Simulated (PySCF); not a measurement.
PySCF was given this input:
```python
from pyscf import gto, scf, mp

mol = gto.Mole()
mol.atom = '''
    C    -0.003359   -0.713136    0.730145
    C     0.058079    0.679917    0.791595
    C    -0.058679   -0.807129   -0.661348
    C     0.003381    0.717752   -0.734871
    H    -0.006971   -1.479675    1.514966
    H    -0.487048    1.361164    1.458534
    H     0.486429   -1.492445   -1.324122
    H     0.893770    1.137841   -1.231763
    H    -0.882716    1.208692   -1.170736
'''
mol.basis = 'def2-svp'
mol.charge = 0
mol.spin = 3
mol.verbose = 5
mol.build()

mf = scf.UHF(mol)
mf.kernel()

pt = mp.MP2(mf)
pt.kernel()
print('E(MP2) = %.10f' % pt.e_tot)
mf.analyze()
```

### Question
What is the computed total energy (MP2/def2-SVP (PySCF))?

### Answer
-154.4898 Eh

### Question
Predict the SCF-reference dipole moment from MP2/def2-SVP.

### Answer
0.25 D

### Question
What is the computed SCF-reference HOMO energy (MP2/def2-SVP)?

### Answer
-6.03 eV

These values belong to the quartet set by `mol.spin = 3`, an excited state of this C4H5 radical, whose ground state is a doublet.
